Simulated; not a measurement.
## Telling isomers of H2OPSi apart by their spectra

These gas-phase data were calculated for one isomer of H2OPSi at B3LYP-D3(BJ)/6-311G** (harmonic, unscaled wavenumbers; equilibrium rotational constants with average atomic masses):

* rotational constants: 32.35, 3.743, 3.355 GHz
* all wavenumbers above 1500 cm⁻¹: 3871, 2268

Candidates:

(1) `O[SiH]=[P]`, a doublet
(2) `O=[Si]P`, a doublet

Problem. Which structure fits?

Solution. Candidate (1). The band at 3871 cm⁻¹ lies where the O–H stretch is expected; (2) has no mode between 3300 and 4000 cm⁻¹.

The same quantities for all candidates:

```tsv
	rotational constants (GHz)	wavenumbers above 1500 cm⁻¹	E above the lowest, B3LYP-D3(BJ)/6-311G** (kcal/mol)
(1)	32.35, 3.743, 3.355	3871, 2268	0.0
(2)	27.53, 3.46, 3.143	2394, 2383	6.3
```

Harmonic stretches to hydrogen usually lie a few per cent above observed fundamentals. Each candidate is one conformer. Open shells are spin-unrestricted. Programs: an electronic-structure code.

Cost: 4 timed runs behind this (inputs of 5 atoms) took 19 to 41 s of wall time each, on 2 threads of Intel Xeon at 2.7 GHz. The hosts were shared, so the times are rough. The program was a development build.
